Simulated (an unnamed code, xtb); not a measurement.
Relative energy of two isomers of C4H7Cl

Structure I is `C/C=C(\C)Cl`, a singlet and structure II is `CC(C)=CCl`, a singlet. Both are isolated molecules in the gas phase, relaxed with PBE0-D3(BJ)/def2-SVP.

Problem. Which of the two would you expect CCSD(T)/def2-SVP + ΔMP2/def2-TZVPP electronic energies to favour?

Solution. Too close to call at this level: CCSD(T)/def2-SVP + ΔMP2/def2-TZVPP gives E(II) − E(I) = −0.53 kcal/mol.

The same difference at several levels:

```
                             level              geometry  E(II) − E(I) (kcal/mol)  departure from the last row (kcal/mol)  job, with rough time for the two
                          GFN2-xTB              GFN2-xTB                     −0.10                                   +0.43                      optimisation
                         HF/STO-3G              GFN2-xTB                     −0.39                                   +0.13              single point, 0.98 s
                r2SCAN-D4/def2-SVP              GFN2-xTB                     −0.31                                   +0.22               single point, 5.5 s
              PBE0-D3(BJ)/def2-SVP  PBE0-D3(BJ)/def2-SVP                     −0.41                                   +0.12                optimisation, 50 s
                       HF/def2-SVP  PBE0-D3(BJ)/def2-SVP                     −0.40                                   +0.12           part of the CCSD(T) run
                      MP2/def2-SVP  PBE0-D3(BJ)/def2-SVP                     −0.50                                   +0.02           part of the CCSD(T) run
                  CCSD(T)/def2-SVP  PBE0-D3(BJ)/def2-SVP                     −0.59                                   −0.06                      single point
CCSD(T)/def2-SVP + ΔMP2/def2-TZVPP  PBE0-D3(BJ)/def2-SVP                     −0.53                                                        single point, 61 s
```

As drawn, both hold the same kinds of bond in the same numbers.

The largest departure from CCSD(T)/def2-SVP + ΔMP2/def2-TZVPP is that of GFN2-xTB, 0.43 kcal/mol. The last row adds to CCSD(T) the change of the MP2 difference between the two basis sets, here +0.06 kcal/mol.

With harmonic frequencies from PBE0-D3(BJ)/def2-SVP (ideal gas, rigid rotor, one conformer each, 298.15 K, 1 atm): the zero-point term adds −0.01 kcal/mol; ΔH is −0.56 and ΔG −0.54 kcal/mol.

The correlated steps freeze 9 core orbitals. Codes used: unnamed code, xtb 6.7.1; the last row on 2 threads of Intel(R) Xeon(R) Processor @ 2.50GHz (Skylake/Cascade Lake) on a shared host.
